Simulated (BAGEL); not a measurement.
# CH5AlCl− (SMILES [AlH3-][CH2]Cl): PBE0/6-311+G(d,p) (density fitting with qzvpp-jkfit)

What is the energy change on altering one bond length of CH5AlCl− at PBE0/6-311+G** (density fitting with qzvpp-jkfit)? 

The calculation is run with BAGEL 1.2.2.

## Step 1: The molecule

The species is CH5AlCl− (8 atoms), meant as a singlet with charge -1. SMILES: `[AlH3-][CH2]Cl`. The shape comes from GFN2-xTB, which is rough for such elements, and wasn't checked as a minimum.

Bond lengths: Al1–C2 2.072 Å, C2–Cl3 1.792 Å, Al1–H4 1.606 Å, Al1–H5 1.609 Å, Al1–H6 1.606 Å, C2–H7 1.098 Å, C2–H8 1.098 Å. Some angles: Al1–C2–Cl3 89.3°, Al1–C2–H7 123.2°, Al1–C2–H8 123.3°, Cl3–C2–H7 104.6°, Cl3–C2–H8 104.6°, C2–Al1–H4 107.4°, C2–Al1–H5 104.0°, C2–Al1–H6 107.6°, H7–C2–H8 106.1°, H4–Al1–H5 112.6°.

## Step 2: The energy at PBE0/6-311+G(d,p) (density fitting with qzvpp-jkfit)

Input file calc.json:

```json
{ "bagel" : [

{
  "title" : "molecule",
  "basis" : "6-311+gss.json",
  "df_basis" : "qzvpp-jkfit",
  "angstrom" : true,
  "geometry" : [
    { "atom" : "Al", "xyz" : [    0.529040,   -0.743220,   -0.468830 ] },
    { "atom" : "C", "xyz" : [   -0.552420,    0.890100,    0.205470 ] },
    { "atom" : "Cl", "xyz" : [   -0.533410,    0.194120,    1.856290 ] },
    { "atom" : "H", "xyz" : [   -0.360650,   -2.052420,   -0.197210 ] },
    { "atom" : "H", "xyz" : [    0.735250,   -0.451850,   -2.037860 ] },
    { "atom" : "H", "xyz" : [    1.917270,   -0.772390,    0.337780 ] },
    { "atom" : "H", "xyz" : [   -0.118540,    1.892390,    0.322350 ] },
    { "atom" : "H", "xyz" : [   -1.616540,    1.043260,   -0.017970 ] }
  ]
},
{ "title" : "ks", "xc_func" : "pbe0", "charge" : -1 },
{ "title" : "print", "file" : "orbitals.molden", "orbitals" : true }

]}
```

The basis set 6-311+G** is read from a file made from the Basis Set Exchange's data (not shown).

Command:

```sh
$ BAGEL_NUM_THREADS=1 BAGEL calc.json > calc.out
```

What it wrote:

```text
* using 1 threads per process

  ===============================================================
  ===============================================================

  *** Geometry ***

  { "atom" : "Al", "xyz" : [      0.999741,     -1.404482,     -0.885960 ] },
  { "atom" : "C", "xyz" : [     -1.043923,      1.682045,      0.388282 ] },
  { "atom" : "Cl", "xyz" : [     -1.007999,      0.366834,      3.507880 ] },
  { "atom" : "H", "xyz" : [     -0.681530,     -3.878512,     -0.372673 ] },
  { "atom" : "H", "xyz" : [      1.389421,     -0.853873,     -3.850997 ] },
  { "atom" : "H", "xyz" : [      3.623115,     -1.459606,      0.638312 ] },
  { "atom" : "H", "xyz" : [     -0.224008,      3.576099,      0.609153 ] },
  { "atom" : "H", "xyz" : [     -3.054818,      1.971476,     -0.033958 ] },

  Number of auxiliary basis functions:      421

  Since a DF basis is specified, we compute 2- and 3-index integrals:
    o Being stored without compression. Storage requirement is 0.042 GB

  Number of basis functions:      112
  Number of electrons      :       41

    * METHOD: MOLECULE                             0.20

  *** Kohn-Sham DFT ***

    * Removing 14146 points whose weight is below 1.00e-10
    * Grid points: 105102

  === Nuclear Repulsion ===
   137.3152198111

       - DIIS with orbital gradients will be used.

  === KS iteration (pbe0 / 6-311+gss.json) ===
      0       -649.22551478          0.25442153           0.41
      1       -542.50133520          0.24977989           0.40
      2       -668.72381716          0.20152595           0.40
      3       -701.29654933          0.17140288           0.41
      4       -728.21183089          0.10778688           0.41
      5       -741.60433652          0.05543219           0.41
      6       -743.14239592          0.02523529           0.41
      7       -743.42549264          0.00918284           0.41
      8       -743.46234850          0.00239417           0.41
      9       -743.46535808          0.00030851           0.41
     10       -743.46541669          0.00010244           0.40
     11       -743.46542190          0.00001299           0.41
     12       -743.46542201          0.00000403           0.41
     13       -743.46542202          0.00000071           0.40
     14       -743.46542202          0.00000043           0.40
     15       -743.46542202          0.00000013           0.41
     16       -743.46542202          0.00000003           0.41
     17       -743.46542202          0.00000001           0.41
     18       -743.46542202          0.00000000           0.41
    * SCF iteration converged.

    * Permanent dipole moment:
           (    0.976577,    -1.240318,    -1.200635) a.u.

    * METHOD: KS                                   8.35

    * METHOD: PRINT                                0.03

  ===============================================================
```

Run time: 8.7 s. Hardware: 1 thread of Arm Neoverse V1, shared host; peak memory 0.53 GiB.

## Step 3: The distorted shape at the same level

Input file input.json:

```json
{ "bagel" : [

{
  "title" : "molecule",
  "basis" : "6-311+gss.json",
  "df_basis" : "qzvpp-jkfit",
  "angstrom" : true,
  "geometry" : [
    { "atom" : "Al", "xyz" : [    1.069791,   -1.559911,   -0.805993 ] },
    { "atom" : "C", "xyz" : [   -0.552420,    0.890100,    0.205470 ] },
    { "atom" : "Cl", "xyz" : [   -0.533410,    0.194120,    1.856290 ] },
    { "atom" : "H", "xyz" : [    0.180101,   -2.869111,   -0.534373 ] },
    { "atom" : "H", "xyz" : [    1.276001,   -1.268541,   -2.375023 ] },
    { "atom" : "H", "xyz" : [    2.458021,   -1.589081,    0.000617 ] },
    { "atom" : "H", "xyz" : [   -0.118540,    1.892390,    0.322350 ] },
    { "atom" : "H", "xyz" : [   -1.616540,    1.043260,   -0.017970 ] }
  ]
},
{ "title" : "ks", "xc_func" : "pbe0", "charge" : -1 },
{ "title" : "print", "file" : "orbitals.molden", "orbitals" : true }

]}
```

The basis set 6-311+G** is read from a file made from the Basis Set Exchange's data (not shown).

Command:

```sh
$ BAGEL_NUM_THREADS=1 BAGEL input.json > input.out
```

What it wrote:

```text
* using 1 threads per process

  ===============================================================
  ===============================================================

  *** Geometry ***

  { "atom" : "Al", "xyz" : [      2.021612,     -2.947805,     -1.523106 ] },
  { "atom" : "C", "xyz" : [     -1.043923,      1.682045,      0.388282 ] },
  { "atom" : "Cl", "xyz" : [     -1.007999,      0.366834,      3.507880 ] },
  { "atom" : "H", "xyz" : [      0.340342,     -5.421834,     -1.009819 ] },
  { "atom" : "H", "xyz" : [      2.411292,     -2.397195,     -4.488143 ] },
  { "atom" : "H", "xyz" : [      4.644987,     -3.002928,      0.001166 ] },
  { "atom" : "H", "xyz" : [     -0.224008,      3.576099,      0.609153 ] },
  { "atom" : "H", "xyz" : [     -3.054818,      1.971476,     -0.033958 ] },

  Number of auxiliary basis functions:      421

  Since a DF basis is specified, we compute 2- and 3-index integrals:
    o Being stored without compression. Storage requirement is 0.042 GB

  Number of basis functions:      112
  Number of electrons      :       41

    * METHOD: MOLECULE                             0.20

  *** Kohn-Sham DFT ***

    * Removing 12539 points whose weight is below 1.00e-10
    * Grid points: 106709

  === Nuclear Repulsion ===
   116.6170500485

       - DIIS with orbital gradients will be used.

  === KS iteration (pbe0 / 6-311+gss.json) ===
      0       -650.96020665          0.25444802           0.44
      1       -553.33032728          0.21267972           0.45
      2       -655.79907465          0.15438652           0.46
      3       -728.49291582          0.09732558           0.46
      4       -735.11252349          0.05080930           0.46
      5       -722.14628747          0.09665912           0.45
      6       -742.92948819          0.02153916           0.45
      7       -743.29244501          0.01131953           0.46
      8       -743.31489317          0.01102565           0.45
      9       -743.39339249          0.00434178           0.45
     10       -743.41023590          0.00141597           0.46
     11       -743.41112320          0.00045383           0.45
     12       -743.41122419          0.00004269           0.45
     13       -743.41122586          0.00001317           0.46
     14       -743.41122596          0.00000776           0.45
     15       -743.41122599          0.00000149           0.46
     16       -743.41122599          0.00000061           0.46
     17       -743.41122599          0.00000039           0.46
     18       -743.41122599          0.00000007           0.46
     19       -743.41122599          0.00000002           0.46
     20       -743.41122599          0.00000001           0.46
    * SCF iteration converged.

    * Permanent dipole moment:
           (    0.531428,    -0.605586,    -0.828423) a.u.

    * METHOD: KS                                  10.15

    * METHOD: PRINT                                0.03

  ===============================================================
```

It took 11 s on 1 thread of Arm Neoverse V1, shared host; peak memory 0.54 GiB.

## Step 4: What came out

At PBE0/6-311+G** (density fitting with qzvpp-jkfit):

| quantity | value |
| --- | --- |
| first shape: total energy | -743.46542 Eh |
| first shape: HOMO energy | -1.90 eV |
| first shape: LUMO energy | 3.68 eV |
| first shape: HOMO–LUMO gap (to an unbound level, set by the basis) | 5.58 eV |
| distorted shape: total energy | -743.41123 Eh |
| distorted shape: HOMO energy | -0.94 eV |
| distorted shape: LUMO energy | 3.13 eV |
| distorted shape: HOMO–LUMO gap (to an unbound level, set by the basis) | 4.07 eV |
| energy change with the Al1–C2 bond stretched from 2.072 to 3.108 Å | 1.475 eV |

In words: With the Al1–C2 bond stretched from 2.072 to 3.108 Å the energy rises by 1.47 eV (34 kcal/mol). The first shape isn't relaxed at this level, so the change isn't measured from a minimum.
